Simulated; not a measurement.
A nudged elastic band was laid between two geometries of C2H5NOS (10 atoms, charge 0, multiplicity 1).

All numbers below come from RKS B3LYP-D4/6-31G*.

| Quantity | Value |
| --- | --- |
| movable images | 5 |
| climbing image | yes |
| spring | 5.0 eV/Å² |
| optimiser | lbfgs |
| start path | through a guess of the saddle point |
| force threshold | 0.05 eV/Å |
| iteration limit | 60 |
| end points | relaxed |

First end point:

```xyz
10
Properties=species:S:1:pos:R:3
N -1.280 0.007 0.351
C 0.068 -0.356 -0.012
S 1.167 -0.467 1.483
C 0.774 0.603 -0.971
O 0.251 1.613 -1.381
H -1.286 0.976 0.669
H -1.865 -0.018 -0.485
H 0.062 -1.347 -0.485
H 0.389 -1.372 2.111
H 1.802 0.311 -1.276
```

Last end point:

```xyz
10
Properties=species:S:1:pos:R:3
N -1.260 -0.103 0.250
C 0.157 -0.368 0.022
S 1.114 -0.289 1.589
C 0.768 0.629 -0.958
O 1.704 1.359 -0.731
H -1.395 0.852 0.578
H -1.800 -0.229 -0.606
H 0.239 -1.370 -0.417
H 0.334 -1.202 2.206
H 0.222 0.671 -1.929
```

(1) What changes between the two ends?

(2) What energy profile does the band end with?

(3) What is the geometry of the highest image?

Answers

(1) No bond is made or broken. The dihedral S3–C2–C4–H10 goes from 58 to -178°.

(2) The forces met the threshold. The highest image is number 4 of 0 to 6, 13.8 kJ/mol above the first end and 6.4 kJ/mol above the last; the last end lies 7.4 kJ/mol above the first. The order of the stationary point at the top wasn't checked.

```json
{"image": "0", "path coordinate (Å)": "0.00", "energy (kJ/mol)": "0.0", "dihedral S3–C2–C4–H10 (°)": "58"}
{"image": "1", "path coordinate (Å)": "0.42", "energy (kJ/mol)": "2.1", "dihedral S3–C2–C4–H10 (°)": "77"}
{"image": "2", "path coordinate (Å)": "0.84", "energy (kJ/mol)": "7.2", "dihedral S3–C2–C4–H10 (°)": "96"}
{"image": "3", "path coordinate (Å)": "1.26", "energy (kJ/mol)": "12.2", "dihedral S3–C2–C4–H10 (°)": "115"}
{"image": "4", "path coordinate (Å)": "1.67", "energy (kJ/mol)": "13.8", "dihedral S3–C2–C4–H10 (°)": "134"}
{"image": "5", "path coordinate (Å)": "2.26", "energy (kJ/mol)": "10.1", "dihedral S3–C2–C4–H10 (°)": "160"}
{"image": "6", "path coordinate (Å)": "2.84", "energy (kJ/mol)": "7.4", "dihedral S3–C2–C4–H10 (°)": "-178"}
```

(3) 
```xyz
10
Properties=species:S:1:pos:R:3
N -1.262 -0.090 0.260
C 0.146 -0.384 0.010
S 1.093 -0.307 1.590
C 0.773 0.616 -0.971
O 0.999 1.771 -0.692
H -1.338 0.860 0.620
H -1.796 -0.135 -0.610
H 0.217 -1.392 -0.413
H 0.311 -1.215 2.210
H 0.941 0.224 -2.001
```

The run took 15 min on 1 thread of Arm Neoverse V1 (shared host), peak memory 0.19 GiB.
